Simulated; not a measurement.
System: 1T (CdI2-type) CdI2. Method: PBE-D4 (plane waves, PAW).

Settings: plane-wave cutoff 520 eV, 12×12×6 k mesh (along the axes of the cell as run), Fermi–Dirac smearing 0.01 eV, scalar-relativistic PAW data made under PBE.

The cell is scaled about its equilibrium volume:

Shape and atoms are relaxed at each volume.

```tsv
V (Å³/atom)	P (GPa)	direct gap at Γ (eV)	smallest gap on the k mesh (eV)	c (Å)
33.968	0.84	2.566	2.245	6.662
34.675	0.39	2.569	2.281	6.740
35.383	0.00	2.570	2.310	6.815
36.091	-0.31	2.587	2.337	6.900
36.798	-0.55	2.564	2.352	6.991
```

The fundamental gap (2.31 eV at the equilibrium volume, with added k points) lies elsewhere than Γ–Γ.

Note: the bulk modulus comes from volumes at which shape and atoms were relaxed.

Spin–orbit coupling is not included; with these elements it can move the gap by several tenths of an eV or more.
